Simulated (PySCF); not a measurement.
# CN (SMILES [C]#N, multiplicity 2): values from several kinds of calculation

**Molecular properties.** Dipole moment: 1.56 D (CAM-B3LYP/def2-TZVPD, PySCF) [1]. Dipole moment: 1.16 D (PBE/def2-TZVPD, PySCF) [1]. Dipole moment: 1.62 D (ωB97X/def2-TZVPD, PySCF) [1]. Mean static polarisability: 21.3 bohr³ (CAM-B3LYP/def2-TZVPD, PySCF) [1]. Mean static polarisability: 20.2 bohr³ (PBE/def2-TZVPD, PySCF) [1]. Mean static polarisability: 20.3 bohr³ (ωB97X/def2-TZVPD, PySCF) [1].

[1] gas phase, geometry B3LYP-D3(BJ)/def2-TZVPD.

Each value carries the errors of the level beside it; levels differ from row to row.
